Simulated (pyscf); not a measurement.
F–GeH(F)–F (SMILES [F][GeH]([F])[F]) + H₂O (SMILES O) → HF (SMILES F) + HO–GeH(F)–F (SMILES [OH][GeH]([F])[F]), a four-centre exchange (singlet surface; F–Ge, H–O broken, F–H, Ge–O formed). Single points on ωB97X-D3(BJ)/def2-SVP structures (PySCF, gas phase). Energies in eV from the separated reactants.

Small-basis levels: PySCF, no dispersion term, spherical d functions. 

**Question.** In single points HF/6-31G*+LANL2DZ puts the saddle at 1.09 eV and the reaction energy at +0.44 eV. Should these be trusted to within a few kcal/mol? Compare with ωB97M-D3(BJ)/def2-TZVP.

**Answer.** ωB97M-D3(BJ)/def2-TZVP gives ΔE‡ = 0.57 eV and ΔE = +0.22 eV. HF/6-31G*+LANL2DZ lies 0.52 eV over it in the barrier and 0.22 eV over it in the reaction energy, so on this step it does not hold to within 0.13 eV. ωB97M-D3(BJ)/def2-TZVP has limits of its own. On the reactant side the descent ends in a complex, 0.19 eV under the separated species and 0.75 eV under the saddle at ωB97X-D3(BJ)/def2-TZVP. On the product side the descent ends in a complex, 0.28 eV under the separated species and 0.64 eV under the saddle at ωB97X-D3(BJ)/def2-TZVP. This is the saddle that the search found; another between the same sides may lie lower. In the def2 sets elements up to Kr have no core potential.
